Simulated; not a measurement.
# Nudged elastic band run: BClH4O

The input (input.yaml):

```yaml
crystal:
  periodic: [false, false, false]
  atoms:
    - { symbol: B, position_ang: [-0.239787, -0.728455, -0.008388] }
    - { symbol: Cl, position_ang: [-0.008445, -1.452469, 1.603342] }
    - { symbol: O, position_ang: [0.790478, -0.163585, -0.683159] }
    - { symbol: H, position_ang: [1.630893, -0.211441, -0.1805] }
    - { symbol: H, position_ang: [-1.328312, -0.739425, -0.505621] }
    - { symbol: H, position_ang: [0.522958, 2.239731, 0.567972] }
    - { symbol: H, position_ang: [0.470015, 2.773945, 1.092754] }
basis:
  gaussian: { orbitals: "6-31G*" }
hamiltonian:
  xc: pbe
  dispersion: d4
neb:
  order_check: false
  images: 5
  f_tol: 0.05
  max_iterations: 60
  final_atoms:
    - { symbol: B, position_ang: [-0.44286509, 0.48706389, -0.68680994] }
    - { symbol: Cl, position_ang: [1.45024391, 0.47554654, 3.03525209] }
    - { symbol: O, position_ang: [0.52091546, -0.11832202, 0.07625668] }
    - { symbol: H, position_ang: [0.94391078, -0.88272446, -0.36442126] }
    - { symbol: H, position_ang: [-0.6918513, 0.06479295, -1.79108838] }
    - { symbol: H, position_ang: [-0.98957691, 1.43063457, -0.181913] }
    - { symbol: H, position_ang: [1.04702315, 0.26130954, 1.7991238] }
  initial_path:
    images:
      - { positions_ang: [[-0.239787, -0.728455, -0.008388], [-0.008445, -1.452469, 1.603342], [0.790478, -0.163585, -0.683159], [1.630893, -0.211441, -0.1805], [-1.328312, -0.739425, -0.505621], [0.522958, 2.239731, 0.567972], [0.470015, 2.773945, 1.092754]] }
      - { positions_ang: [[-0.1560802, -0.49305726, -0.00205762], [0.02221515, -0.96872825, 1.80866914], [0.92865479, -0.08699671, -0.7003285], [1.61162798, -0.42792605, -0.4179564], [-1.23050766, -0.52902135, -0.52032164], [0.34290762, 1.95830481, 0.53468764], [0.31898232, 2.26572581, 1.18370738]] }
      - { positions_ang: [[-0.07237341, -0.25765952, 0.00427277], [0.05287531, -0.4849875, 2.01399628], [1.06683157, -0.01040843, -0.71749801], [1.59236295, -0.64441111, -0.65541281], [-1.13270331, -0.3186177, -0.53502228], [0.16285724, 1.67687862, 0.50140329], [0.16794965, 1.75750663, 1.27466075]] }
      - { positions_ang: [[0.01133339, -0.02226178, 0.01060315], [0.08353546, -0.00124675, 2.21932342], [1.20500836, 0.06617986, -0.73466751], [1.57309793, -0.86089616, -0.89286921], [-1.03489897, -0.10821405, -0.54972292], [-0.01719314, 1.39545244, 0.46811893], [0.01691697, 1.24928744, 1.36561413]] }
      - { positions_ang: [[-0.14006611, 0.14751344, -0.22186788], [0.53910495, 0.15768435, 2.49129965], [0.97697739, 0.00467923, -0.46435944], [1.36336888, -0.86817226, -0.71671989], [-0.92054975, -0.05054505, -0.96351141], [-0.34132106, 1.40717981, 0.25144162], [0.3602857, 0.91996147, 1.51011736]] }
      - { positions_ang: [[-0.2914656, 0.31728867, -0.45433891], [0.99467443, 0.31661544, 2.76327587], [0.74894643, -0.0568214, -0.19405138], [1.15363983, -0.87544836, -0.54057058], [-0.80620052, 0.00712395, -1.37729989], [-0.66544898, 1.41890719, 0.03476431], [0.70365442, 0.59063551, 1.65462058]] }
      - { positions_ang: [[-0.44286509, 0.48706389, -0.68680994], [1.45024391, 0.47554654, 3.03525209], [0.52091546, -0.11832202, 0.07625668], [0.94391078, -0.88272446, -0.36442126], [-0.6918513, 0.06479295, -1.79108838], [-0.98957691, 1.43063457, -0.181913], [1.04702315, 0.26130954, 1.7991238]] }
```

Command:

```bash
$ dft run input.yaml --threads 1 --pin off --max-ram 2048MiB --backend cpu --events-out ev --progress --plain --runs-dir out
```

Output, in part (warnings, iteration lines, the closing report on the highest movable image, with atoms numbered from 0):

```
NEB end point (image 0): max|allowed force component| = 2.022e-2 eV/Å (the criterion of neb.relax_end_points is 1.000e-2)
NEB end point (image 6): max|allowed force component| = 2.845e-2 eV/Å (the criterion of neb.relax_end_points is 1.000e-2)
NEB iter   1: max|band force component| = 1.785e1 eV/Å  barrier→ = 3.8079 eV  barrier← = 2.9982 eV  Δτ_max = 0.2000 Å  (167 SCF iters)
NEB iter   2: max|band force component| = 3.757e0 eV/Å  barrier→ = 1.8645 eV  barrier← = 1.0548 eV  Δτ_max = 0.2000 Å  (156 SCF iters)
NEB iter   3: max|band force component| = 1.909e0 eV/Å  barrier→ = 1.8015 eV  barrier← = 0.9918 eV  Δτ_max = 0.1998 Å  (150 SCF iters)
NEB iter   4: max|band force component| = 1.248e0 eV/Å  barrier→ = 1.7520 eV  barrier← = 0.9423 eV  Δτ_max = 0.1922 Å  (135 SCF iters)
NEB iter   5: max|band force component| = 2.166e0 eV/Å  barrier→ = 1.7264 eV  barrier← = 0.9166 eV  Δτ_max = 0.0996 Å  (136 SCF iters)
NEB iter   6: max|band force component| = 8.144e-1 eV/Å  barrier→ = 1.5060 eV  barrier← = 0.6963 eV  Δτ_max = 0.2000 Å  (131 SCF iters)
NEB iter   7: max|band force component| = 7.721e-1 eV/Å  barrier→ = 1.3429 eV  barrier← = 0.5332 eV  Δτ_max = 0.1111 Å  (133 SCF iters)
NEB iter   8: max|band force component| = 5.767e-1 eV/Å  barrier→ = 1.2630 eV  barrier← = 0.4532 eV  CI = image 3  Δτ_max = 0.2000 Å  (132 SCF iters)
NEB iter   9: max|band force component| = 7.121e-1 eV/Å  barrier→ = 1.5405 eV  barrier← = 0.7308 eV  CI = image 3  Δτ_max = 0.1879 Å  (144 SCF iters)
NEB iter  10: max|band force component| = 7.042e-1 eV/Å  barrier→ = 1.6752 eV  barrier← = 0.8655 eV  CI = image 3  Δτ_max = 0.0999 Å  (133 SCF iters)
NEB iter  11: max|band force component| = 5.125e-1 eV/Å  barrier→ = 1.7092 eV  barrier← = 0.8995 eV  CI = image 3  Δτ_max = 0.0995 Å  (132 SCF iters)
NEB iter  12: max|band force component| = 3.040e-1 eV/Å  barrier→ = 1.6784 eV  barrier← = 0.8687 eV  CI = image 3  Δτ_max = 0.0505 Å  (134 SCF iters)
NEB iter  13: max|band force component| = 1.843e-1 eV/Å  barrier→ = 1.6707 eV  barrier← = 0.8609 eV  CI = image 3  Δτ_max = 0.0463 Å  (127 SCF iters)
NEB iter  14: max|band force component| = 1.596e-1 eV/Å  barrier→ = 1.6655 eV  barrier← = 0.8558 eV  CI = image 3  Δτ_max = 0.0389 Å  (125 SCF iters)
NEB iter  15: max|band force component| = 1.270e-1 eV/Å  barrier→ = 1.6646 eV  barrier← = 0.8548 eV  CI = image 3  Δτ_max = 0.0267 Å  (128 SCF iters)
NEB iter  16: max|band force component| = 1.036e-1 eV/Å  barrier→ = 1.6640 eV  barrier← = 0.8543 eV  CI = image 3  Δτ_max = 0.0993 Å  (118 SCF iters)
NEB iter  17: max|band force component| = 1.724e0 eV/Å  barrier→ = 1.6640 eV  barrier← = 0.8543 eV  CI = image 3  Δτ_max = 0.0490 Å  (128 SCF iters)
NEB iter  18: max|band force component| = 3.758e-1 eV/Å  barrier→ = 1.6640 eV  barrier← = 0.8542 eV  CI = image 3  Δτ_max = 0.1006 Å  (128 SCF iters)
NEB iter  19: max|band force component| = 6.782e-1 eV/Å  barrier→ = 1.6639 eV  barrier← = 0.8542 eV  CI = image 3  Δτ_max = 0.0502 Å  (123 SCF iters)
NEB iter  20: max|band force component| = 2.834e-1 eV/Å  barrier→ = 1.6639 eV  barrier← = 0.8542 eV  CI = image 3  Δτ_max = 0.0357 Å  (123 SCF iters)
NEB iter  21: max|band force component| = 3.304e-2 eV/Å  barrier→ = 1.6639 eV  barrier← = 0.8542 eV  CI = image 3  Δτ_max = 0.0000 Å  (243 SCF iters)
Total energy: -15301.86916804 eV, -562.3333199462 hartree
Atom 0 at     0.079009     0.240350     0.027661 Å, force     0.000152     0.000236     0.000329 eV/Å
Atom 1 at     0.054061    -0.183771     2.191754 Å, force     0.000010     0.000087    -0.000254 eV/Å
Atom 2 at     1.321296     0.051888    -0.516513 Å, force     0.000210     0.000219     0.000042 eV/Å
Atom 3 at     1.379364    -0.819409    -0.951718 Å, force    -0.000150    -0.000209    -0.000041 eV/Å
Atom 4 at    -0.975295    -0.204737    -0.326699 Å, force    -0.000056     0.000088     0.000031 eV/Å
Atom 5 at    -0.055640     1.531312     0.281831 Å, force    -0.000121    -0.000233    -0.000163 eV/Å
Atom 6 at     0.035005     1.102668     1.180083 Å, force    -0.000044    -0.000188     0.000056 eV/Å
Dipole moment:    -0.012946     0.022464    -0.464587 e Å
```

The forces met the threshold. A vibrational analysis at the climbing image gives one clearly imaginary mode, 708i cm⁻¹: a first-order saddle point. The orbitals stay closed-shell, which can raise the energy where a bond breaks towards radicals; this wasn't checked here.

Final band (atoms are numbered from 1 in the order of the input):

| image | path coordinate (Å) | energy (eV) | B1–Cl2 (Å) | H6–H7 (Å) | B1–H6 (Å) |
| --- | --- | --- | --- | --- | --- |
| 0 | 0.00 | 0.00 | 1.78 | 0.75 | 3.12 |
| 1 | 1.19 | 0.02 | 1.78 | 0.75 | 3.04 |
| 2 | 2.38 | 0.53 | 1.82 | 0.76 | 2.06 |
| 3 | 3.57 | 1.66 | 2.21 | 1.00 | 1.32 |
| 4 | 4.97 | 0.98 | 3.45 | 1.95 | 1.21 |
| 5 | 6.36 | 0.89 | 3.67 | 2.66 | 1.20 |
| 6 | 7.76 | 0.81 | 4.18 | 3.07 | 1.20 |

Time of the run: 2.2 min on 1 thread of Arm Neoverse V1 (shared host), peak memory 0.1 GiB.
